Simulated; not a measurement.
C4H7FO can be A, `C=COC(C)F`, or B, `FC1CCOC1`.

Program: an electronic-structure code. Geometries: PBE0-D4/def2-TZVP. ΔE: electronic, gas phase. CBS: MP2 limit from def2 TZ/QZ plus the TZ coupled-cluster correction, frozen cores. DFT in def2-TZVPP. B3LYP here is the variant with VWN-RPA as its local correlation; programs differ in this. One conformer a species, not always the lowest.

A:

Z-matrix (Å, degrees):
```
C
C 1 1.499
F 1 1.382 2 109.1
O 1 1.385 2 108.8 3 119.6
H 1 1.097 2 113.3 3 -118.1
H 2 1.091 1 109.6 3 -62.0
H 2 1.090 1 109.7 3 58.0
H 2 1.090 1 110.0 3 178.0
C 4 1.359 1 117.9 2 167.3
C 9 1.326 4 128.0 1 11.4
H 9 1.084 4 109.8 1 -168.6
H 10 1.081 9 123.5 4 3.4
H 10 1.081 9 118.4 4 -178.4
```

B:

Z-matrix (Å, degrees):
```
C
C 1 1.515
C 1 1.522 2 103.1
F 1 1.392 2 109.2 3 -116.5
H 1 1.092 2 114.5 3 123.9
C 2 1.519 1 101.2 3 32.1
H 2 1.093 1 109.5 3 -84.4
H 2 1.090 1 111.7 3 154.6
O 3 1.417 1 107.4 2 -15.5
H 3 1.094 1 111.7 2 103.5
H 3 1.095 1 109.4 2 -136.1
H 6 1.098 2 110.7 1 80.6
H 6 1.091 2 114.0 1 -156.4
```

(1) Which is lower in electronic energy at CCSD(T)/CBS, and by how much? (An estimate is asked.)

(2) Give E(B) − E(A) in kcal/mol with r2SCAN-D4, MP2/def2-TZVPP, CCSD(T)/def2-TZVPP, B3LYP, B2PLYP, CCSD(T)/def2-SVP, ωB97M-V. (Estimate.)

(3) Does the order hold for the free energy at 298.15 K (harmonic terms from PBE0-D4)? (Best estimate.)

Largest T1 diagnostic: 0.012.

Answers

(1) The program gave: B, by 6.0 kcal/mol.

(2) The calculation gave: r2SCAN-D4 -5.0, MP2/def2-TZVPP -7.4, CCSD(T)/def2-TZVPP -6.1, B3LYP -2.5, B2PLYP -4.0, CCSD(T)/def2-SVP -4.8, ωB97M-V -6.4. None reverses the order clearly.

(3) Computed: Yes: G(B) − G(A) = -3.4 kcal/mol, for one conformer each.

Leaving LDA and LC-ωPBE aside and taking each functional with its dispersion term where it has one, the values, not all of them listed here, spread over 8.9 kcal/mol, from PBE-QIDH to BLYP-D4. LDA lies −3.8 kcal/mol from PBE without D4. In def2-TZVPP, CCSD(T) changes the Hartree–Fock value by −2.0 kcal/mol (the triples alone add +0.6 kcal/mol) and MP2 changes it by −3.3 kcal/mol.

Wall times of runs on species here (13 atoms): BLYP-D4/def2-TZVPP single point (2 runs), 2.5 to 4.7 s each; PBE0-D4/def2-TZVPP single point (2 runs), 3.4 to 5 s each; B97M-V/def2-TZVPP single point (2 runs), 12 to 14 s each; CCSD(T)/def2-SVP single point (2 runs), 14 to 16 s each; PBE0-D4/def2-TZVP relaxation (2 runs), 40 to 47 s each; CCSD(T)/def2-TZVPP single point (2 runs), 7.3 to 7.5 min each. They ran on 4 threads of AMD EPYC 7R43 or Arm Neoverse V1. The hosts were shared, and the program was a development build.
